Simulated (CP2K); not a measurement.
**C3H6FNS (SMILES C=NC(C)(F)S) at PM6**

Aim: the vertical singlet–triplet gap of C3H6FNS at PM6, from 2 runs. 

Program for the calculation: CP2K 2026.2.

2 further runs of the same task are left out: 1 that didn't finish, 1 set aside as unsound or not needed.

### Step 1. The molecule

C3H6FNS has 12 atoms, charge 0, and is taken as a singlet. SMILES: `C=NC(C)(F)S`. The shape comes from a force field and isn't a relaxed structure. This is one conformer, not always the lowest.

Bond lengths: C1–N2 1.296 Å, N2–C3 1.456 Å, C3–C4 1.624 Å, C3–F5 1.369 Å, C3–S6 1.825 Å, C1–H7 1.108 Å, C1–H8 1.056 Å, C4–H9 1.145 Å, C4–H10 1.041 Å, C4–H11 1.062 Å, S6–H12 1.353 Å. Some angles: C1–N2–C3 115.2°, N2–C3–C4 108.8°, N2–C3–F5 111.5°, N2–C3–S6 114.8°, C4–C3–F5 105.0°, C4–C3–S6 107.7°, F5–C3–S6 108.6°, N2–C1–H7 123.2°, N2–C1–H8 119.1°, C3–C4–H9 107.4°.

### Step 2. A single-point energy at PM6

The input, gas.inp:

```
&GLOBAL
  PROJECT gas
  RUN_TYPE ENERGY
  PRINT_LEVEL MEDIUM
&END GLOBAL

&FORCE_EVAL
  METHOD QUICKSTEP
  &DFT
    CHARGE 0
    MULTIPLICITY 1
    &QS
      METHOD PM6
      EPS_DEFAULT 1.0E-10
      &SE
        &COULOMB
          CUTOFF [angstrom] 50
          RC_RANGE [angstrom] 0
        &END COULOMB
        &EXCHANGE
          CUTOFF [angstrom] 50
          RC_RANGE [angstrom] 0
        &END EXCHANGE
      &END SE
    &END QS
    &POISSON
      PERIODIC NONE
      POISSON_SOLVER ANALYTIC
    &END POISSON
    &SCF
      SCF_GUESS ATOMIC
      EPS_SCF 1.0E-06
      MAX_SCF 150
      ADDED_MOS 2
      &DIAGONALIZATION
        ALGORITHM STANDARD
      &END DIAGONALIZATION
      &MIXING
        METHOD DIRECT_P_MIXING
        ALPHA 0.4
      &END MIXING
    &END SCF
    &PRINT
      &MOMENTS
        PERIODIC F
        REFERENCE COM
        MAX_MOMENT 1
      &END MOMENTS
      &MO ON
        ENERGIES T
        OCCUPATION_NUMBERS T
        NDIGITS 6
        &EACH
          QS_SCF 0
        &END EACH
        ADD_LAST NUMERIC
      &END MO
      &HIRSHFELD OFF
      &END HIRSHFELD
    &END PRINT
  &END DFT
  &SUBSYS
    &CELL
      ABC [angstrom] 13.6 14.4 13.7
      PERIODIC NONE
    &END CELL
    &COORD
      C     -1.002400    -1.489200    -0.870900
      N     -0.950000    -0.657000     0.121300
      C     -0.143100     0.532400    -0.109500
      C      1.338500     0.286800     0.507800
      F      0.060100     0.748000    -1.446400
      S     -0.807000     2.061800     0.632200
      H     -0.529800    -1.291700    -1.853800
      H     -1.630600    -2.334900    -0.800100
      H      1.215200     0.104100     1.631600
      H      1.947100     1.116500     0.351200
      H      1.716600    -0.602200     0.067400
      H     -1.137600     1.470200     1.803000
    &END COORD
    &TOPOLOGY
      &CENTER_COORDINATES
      &END CENTER_COORDINATES
    &END TOPOLOGY
  &END SUBSYS
&END FORCE_EVAL
```

Run with:

```
$ OMP_NUM_THREADS=1 cp2k.psmp -i gas.inp -o gas.out
```

Log:

```text
CP2K| version string:                                       CP2K version 2026.2
[...]
 GLOBAL| Method name                                                        CP2K
[...]
 GLOBAL| Run type                                                         ENERGY
[...]
                             - Atoms:                                         12
[...]
                             - Spherical basis functions:                     35
[...]
 Number of electrons:                                                         36
[...]
     1 P_Mix/Diag. 0.40E+00    0.0     0.80655355       -38.6404739932 -3.86E+01
[...]
    27 DIIS/Diag.  0.29E-06    0.0     0.00000050       -46.7980216042 -1.80E-12
  *** SCF run converged in    27 steps ***
  Core-core repulsion energy [eV]:                           3190.16527080755986
  Core Hamiltonian energy [eV]:                             -2052.96702853858642
  Two-electron integral energy [eV]:                        -4821.27434373444976
  Electronic energy [eV]:                                   -4463.60420040581084
  Total energy [eV]:                                        -1273.43892959825121
  Atomic reference energy [eV]:                              1272.32481538780803
  Heat of formation [kcal/mol]:                               -25.69208607570332
[...]
 SE_DIPOLE| Moment [Debye]         -0.74503977       1.87038010      -0.10418271
 SE_DIPOLE| Derivative [a.u.]       0.00000000       0.00000000       0.00000000
 ENERGY| Total FORCE_EVAL ( QS ) energy [hartree]            -46.798021604161434
[...]
```

Wall time 0.46 s (1 thread of Arm Neoverse N1, shared host); peak memory 0.13 GiB.

### Step 3. The triplet, same level

The input, gas.inp:

```
&FORCE_EVAL
    METHOD Quickstep
    &DFT
        MULTIPLICITY 3
        SPIN_POLARIZED T
        &QS
            METHOD PM6
            EPS_DEFAULT 1.0E-10
            &SE
                &COULOMB
                    CUTOFF [angstrom] 50
                    RC_RANGE [angstrom] 0
                &END
                &EXCHANGE
                    CUTOFF [angstrom] 50
                    RC_RANGE [angstrom] 0
                &END
            &END
        &END
        &POISSON
            PERIODIC NONE
            POISSON_SOLVER ANALYTIC
        &END
        &SCF
            SCF_GUESS ATOMIC
            EPS_SCF 1.0E-06
            MAX_SCF 30
            &OT
                MINIMIZER DIIS
                PRECONDITIONER FULL_ALL
            &END
            &OUTER_SCF
                EPS_SCF 1.0E-06
                MAX_SCF 10
            &END
        &END
        &PRINT
            &MOMENTS
                PERIODIC F
                REFERENCE COM
                MAX_MOMENT 1
            &END
            &MO_CUBES
                NLUMO 3
                NHOMO -1
                WRITE_CUBE F
            &END
            &HIRSHFELD OFF
            &END
        &END
    &END
    &SUBSYS
        &CELL
            ABC 13.6 14.4 13.7
            PERIODIC NONE
        &END
        &COORD
            C     -1.002400    -1.489200    -0.870900
            N     -0.950000    -0.657000     0.121300
            C     -0.143100     0.532400    -0.109500
            C      1.338500     0.286800     0.507800
            F      0.060100     0.748000    -1.446400
            S     -0.807000     2.061800     0.632200
            H     -0.529800    -1.291700    -1.853800
            H     -1.630600    -2.334900    -0.800100
            H      1.215200     0.104100     1.631600
            H      1.947100     1.116500     0.351200
            H      1.716600    -0.602200     0.067400
            H     -1.137600     1.470200     1.803000
        &END
        &TOPOLOGY
            &CENTER_COORDINATES
            &END
        &END
    &END
&END
&GLOBAL
    PROJECT_NAME gas
    RUN_TYPE ENERGY
    PRINT_LEVEL MEDIUM
&END
```

Run with:

```
$ OMP_NUM_THREADS=1 cp2k.psmp -i gas.inp -o gas.out
```

Log:

```text
CP2K| version string:                                       CP2K version 2026.2
[...]
 GLOBAL| Method name                                                        CP2K
[...]
 GLOBAL| Run type                                                         ENERGY
[...]
                             - Atoms:                                         12
[...]
                             - Spherical basis functions:                     35
[...]
 Number of electrons:                                                         19
[...]
     1 OT DIIS     0.15E+00    0.0     0.14535845       -39.4894328644 -3.95E+01
[...]
    25 OT DIIS     0.15E+00    0.0     0.00000099       -46.7005835578 -7.46E-10
  *** SCF run converged in    25 steps ***
  Core-core repulsion energy [eV]:                           3190.16527080755986
  Core Hamiltonian energy [eV]:                             -2048.60375030055866
  Two-electron integral energy [eV]:                        -4824.69805204801560
  Electronic energy [eV]:                                   -4460.95277632456600
  Total energy [eV]:                                        -1270.78750551700637
  Atomic reference energy [eV]:                              1272.32481538780803
  Heat of formation [kcal/mol]:                                35.45121061686472
[...]
 SE_DIPOLE| Moment [Debye]         -0.72804299       0.34702824      -1.37780389
 SE_DIPOLE| Derivative [a.u.]       0.00000000       0.00000000       0.00000000
 *** WARNING in qs_scf_post_se.F:140 :: Printing of MO cube files not ***
 *** implemented for Semi-Empirical method.                           ***
 ENERGY| Total FORCE_EVAL ( QS ) energy [hartree]            -46.700583557819442
[...]
```

It took 1.7 s on 1 thread of Arm Neoverse N1, shared host; peak memory 0.14 GiB.

### Step 4. What came out

At PM6:

| quantity | value |
| --- | --- |
| singlet: total energy | -46.79802 Eh |
| singlet: dipole moment | 2.02 D |
| singlet: HOMO energy | -9.36 eV |
| singlet: LUMO energy | -0.36 eV |
| singlet: HOMO–LUMO gap | 9.00 eV |
| singlet: heat of formation | -25.7 kcal/mol |
| triplet: total energy | -46.70058 Eh |
| triplet: dipole moment | 1.60 D |
| triplet: heat of formation | 35.5 kcal/mol |
| vertical energy of the triplet above the singlet | 2.651 eV |

**Reading.** At this shape the triplet lies 2.65 eV (256 kJ/mol) above the singlet.
